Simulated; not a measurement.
Candidates: antifluorite Mg2Ge, CsCl-type PdIn, L1₂ (Cu3Au-type) Al3Sc, fluorite PtAl2, antifluorite Mg2Sn, L1₀ (CuAu-type) FePt. Level: PBE0 (PAW).

The program's runs of these crystals have no spin polarisation, but for L1₀ (CuAu-type) FePt. Meta-GGA and hybrid levels favour moments, which can bear on CsCl-type PdIn, L1₂ (Cu3Au-type) Al3Sc, fluorite PtAl2, L1₀ (CuAu-type) FePt.

Density-functional runs with spin start from parallel moments for L1₀ (CuAu-type) FePt.

Spin–orbit coupling is left out, also for the solids with elements from indium on (CsCl-type PdIn, fluorite PtAl2, antifluorite Mg2Sn, L1₀ (CuAu-type) FePt); its size isn't shown.

Each level is taken at its own relaxed cell. The program's density-functional and Hartree–Fock values are scalar-relativistic unless marked +SOC, with PAW data made under PBE.

### Question
Which of them have a computed enthalpy of formation between -0.65 and -0.43 eV/atom?

### Answer
L1₂ (Cu3Au-type) Al3Sc, L1₀ (CuAu-type) FePt. The values: antifluorite Mg2Ge -0.330 eV/atom; CsCl-type PdIn -0.757 eV/atom; L1₂ (Cu3Au-type) Al3Sc -0.527 eV/atom; fluorite PtAl2 -1.015 eV/atom; antifluorite Mg2Sn -0.293 eV/atom; L1₀ (CuAu-type) FePt -0.549 eV/atom.
